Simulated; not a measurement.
Born–Oppenheimer molecular dynamics of AlH5O (7 atoms, charge 0, multiplicity 1). It starts from a relaxed structure.

Level of theory: RKS PBE/def2-SVP.

```json
{"ensemble": "NVT, Nosé–Hoover chain", "time step": "0.5 fs", "steps asked": "166", "set temperature": "200 K", "thermostat": "time constant 100 fs, chain length 1", "seed": "639691"}
```

Frames 2.5 fs apart, positions in Å, forces in eV/Å.

Velocities at 5 fs (Å/ps):

```
O -1.13 3.31 -1.47
Al -0.72 -2.39 0.61
H 9.45 3.99 5.19
H 11.97 10.18 5.37
H 13.47 -8.08 2.91
H -2.09 0.02 1.31
H 4.46 5.28 -7.69
```

```xyz
7
Properties=species:S:1:pos:R:3:forces:R:3 time_fs=5 energy_less_start_eV=0.068 T=96
O -0.152 -1.156 -0.169 0.40 -0.40 0.46
Al 0.136 0.854 -0.145 0.90 0.31 -0.93
H -0.961 -1.395 0.324 -0.22 0.05 -0.06
H 0.566 -1.561 0.374 -0.13 0.13 -0.33
H 0.414 1.198 -1.768 -0.26 -0.13 0.75
H -1.240 1.204 0.549 -0.36 0.12 0.17
H 1.515 0.861 0.754 -0.33 -0.08 -0.06
7
Properties=species:S:1:pos:R:3:forces:R:3 time_fs=7.5 energy_less_start_eV=0.064 T=102
O -0.154 -1.149 -0.171 0.83 -0.49 0.54
Al 0.135 0.849 -0.145 0.65 0.41 -0.72
H -0.948 -1.385 0.337 -0.38 -0.02 0.06
H 0.587 -1.529 0.373 -0.40 0.19 -0.49
H 0.439 1.174 -1.740 -0.28 -0.06 0.49
H -1.255 1.208 0.557 -0.17 0.07 0.07
H 1.517 0.872 0.734 -0.26 -0.11 0.05
7
Properties=species:S:1:pos:R:3:forces:R:3 time_fs=10 energy_less_start_eV=0.058 T=110
O -0.153 -1.143 -0.172 -0.54 -0.17 0.17
Al 0.136 0.844 -0.146 0.09 0.46 -0.15
H -0.954 -1.375 0.352 0.20 0.08 -0.22
H 0.589 -1.489 0.348 0.41 -0.33 0.19
H 0.449 1.147 -1.684 -0.20 0.09 -0.14
H -1.279 1.215 0.569 0.13 -0.01 -0.08
H 1.503 0.876 0.717 -0.08 -0.13 0.22
7
Properties=species:S:1:pos:R:3:forces:R:3 time_fs=12.5 energy_less_start_eV=0.096 T=52
O -0.153 -1.138 -0.172 -0.41 -0.12 0.04
Al 0.137 0.840 -0.147 -0.40 0.45 0.47
H -0.951 -1.362 0.356 0.21 -0.01 -0.09
H 0.610 -1.466 0.330 0.25 -0.37 0.23
H 0.447 1.126 -1.637 -0.08 0.24 -0.83
H -1.296 1.222 0.576 0.32 -0.07 -0.18
H 1.485 0.872 0.714 0.11 -0.13 0.35
7
Properties=species:S:1:pos:R:3:forces:R:3 time_fs=15 energy_less_start_eV=0.105 T=39
O -0.155 -1.134 -0.172 0.97 -0.32 0.13
Al 0.137 0.838 -0.147 -0.44 0.47 0.52
H -0.939 -1.349 0.357 -0.25 -0.21 0.31
H 0.643 -1.462 0.323 -0.69 -0.02 -0.26
H 0.440 1.119 -1.636 -0.04 0.26 -0.87
H -1.294 1.226 0.573 0.30 -0.07 -0.17
H 1.472 0.861 0.730 0.14 -0.12 0.34
7
Properties=species:S:1:pos:R:3:forces:R:3 time_fs=17.5 energy_less_start_eV=0.056 T=114
O -0.154 -1.131 -0.172 0.26 -0.30 0.10
Al 0.136 0.836 -0.147 -0.02 0.56 -0.04
H -0.937 -1.347 0.372 0.06 -0.12 0.09
H 0.641 -1.463 0.305 -0.30 -0.17 -0.03
H 0.430 1.126 -1.683 -0.10 0.13 -0.21
H -1.276 1.226 0.560 0.10 -0.01 -0.08
H 1.467 0.844 0.766 0.00 -0.09 0.16
7
Properties=species:S:1:pos:R:3:forces:R:3 time_fs=20 energy_less_start_eV=0.063 T=105
O -0.151 -1.128 -0.171 -0.92 -0.16 -0.02
Al 0.135 0.836 -0.146 0.52 0.60 -0.60
H -0.931 -1.353 0.393 0.36 0.02 -0.23
H 0.624 -1.474 0.285 0.56 -0.48 0.39
H 0.414 1.141 -1.743 -0.14 -0.01 0.48
H -1.252 1.225 0.543 -0.20 0.07 0.06
H 1.462 0.820 0.812 -0.17 -0.05 -0.07
7
Properties=species:S:1:pos:R:3:forces:R:3 time_fs=22.5 energy_less_start_eV=0.076 T=85
O -0.152 -1.127 -0.170 0.22 -0.52 0.19
Al 0.135 0.837 -0.147 0.77 0.55 -0.79
H -0.908 -1.358 0.403 -0.16 -0.05 0.03
H 0.631 -1.511 0.284 -0.11 -0.03 -0.13
H 0.390 1.157 -1.777 -0.11 -0.08 0.78
H -1.240 1.229 0.529 -0.38 0.12 0.15
H 1.448 0.794 0.853 -0.23 0.01 -0.23
7
Properties=species:S:1:pos:R:3:forces:R:3 time_fs=25 energy_less_start_eV=0.068 T=97
O -0.152 -1.127 -0.168 0.80 -0.83 0.36
Al 0.137 0.839 -0.149 0.54 0.49 -0.52
H -0.893 -1.365 0.414 -0.39 -0.04 0.12
H 0.634 -1.549 0.276 -0.50 0.31 -0.44
H 0.360 1.168 -1.766 -0.01 -0.07 0.65
H -1.249 1.239 0.524 -0.27 0.08 0.10
H 1.420 0.768 0.882 -0.15 0.06 -0.26
7
Properties=species:S:1:pos:R:3:forces:R:3 time_fs=27.5 energy_less_start_eV=0.040 T=141
O -0.149 -1.131 -0.165 -0.60 -0.55 0.27
Al 0.140 0.842 -0.153 -0.03 0.39 0.11
H -0.898 -1.374 0.428 0.10 0.16 -0.30
H 0.613 -1.574 0.245 0.36 -0.11 0.02
H 0.330 1.175 -1.717 0.12 0.02 0.10
H -1.274 1.254 0.524 0.01 -0.02 -0.02
H 1.384 0.746 0.895 0.04 0.11 -0.18
7
Properties=species:S:1:pos:R:3:forces:R:3 time_fs=30 energy_less_start_eV=0.067 T=101
O -0.149 -1.137 -0.161 -0.80 -0.30 0.01
Al 0.142 0.846 -0.156 -0.58 0.23 0.83
H -0.899 -1.375 0.428 0.10 0.11 -0.21
H 0.610 -1.603 0.214 0.52 -0.23 0.17
H 0.306 1.184 -1.664 0.25 0.17 -0.64
H -1.298 1.267 0.523 0.25 -0.12 -0.12
H 1.350 0.730 0.898 0.27 0.14 -0.03
7
Properties=species:S:1:pos:R:3:forces:R:3 time_fs=32.5 energy_less_start_eV=0.091 T=65
O -0.151 -1.143 -0.157 0.63 -0.51 -0.17
Al 0.144 0.851 -0.157 -0.81 0.10 1.04
H -0.897 -1.371 0.418 -0.33 -0.14 0.26
H 0.632 -1.642 0.190 -0.51 0.34 -0.17
H 0.296 1.202 -1.647 0.29 0.21 -0.89
H -1.309 1.274 0.515 0.31 -0.16 -0.14
H 1.331 0.723 0.899 0.40 0.16 0.06
```

Of the whole run (83 fs, mean temperature of the second half 103 K): The conserved energy stayed within 0.094 meV per atom of its start (net change 0.027 meV per atom), so the integration is sound. The mean temperature of the second half is 48 % below the set value. A run of 0.083 ps of so small a system gives no equilibrium averages.

The run took 2.6 min on 1 thread of Arm Neoverse V2, on a shared host, peak memory 0.09 GiB.
